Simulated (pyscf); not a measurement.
`[CH3][B]([CH3])[CH3]` + `[FH]` → `[CH4]` + `[CH3][B]([CH3])[F]` (four-centre exchange; singlet surface; B–C, F–H broken, C–H, B–F formed). Structures and frequencies: ωB97X-D3(BJ)/def2-SVP in PySCF. Rate constants from transition-state theory, ωB97M-D3(BJ)/def2-TZVP energies (ideal gas, 1 atm, RRHO with modes under 100 cm⁻¹ raised to 100, one conformer, R ln 2 for rigid chiral ones; no tunnelling), k in cm³ molecule⁻¹ s⁻¹.

| T (K) | 1000/T | log10 k |
|---|---|---|
| 298 | 3.354 | -26.76 |
| 600 | 1.667 | -20.38 |
| 900 | 1.111 | ? |
| 1200 | 0.833 | -16.93 |

Question: Fit an Arrhenius line to the three values, give the activation energy, and predict k at 900 K.

Answer: Least squares gives log10 k = -13.78 − 3.88 × 1000/T, so Ea = 3.88 × ln 10 × 1.987 = 17.8 kcal/mol, against an electronic barrier of 16.6. At 900 K the line gives -18.09; the computed value is -18.14 (ΔG‡ = 51.5 kcal/mol), close to the line. This is the saddle that the search found; another between the same sides may lie lower.
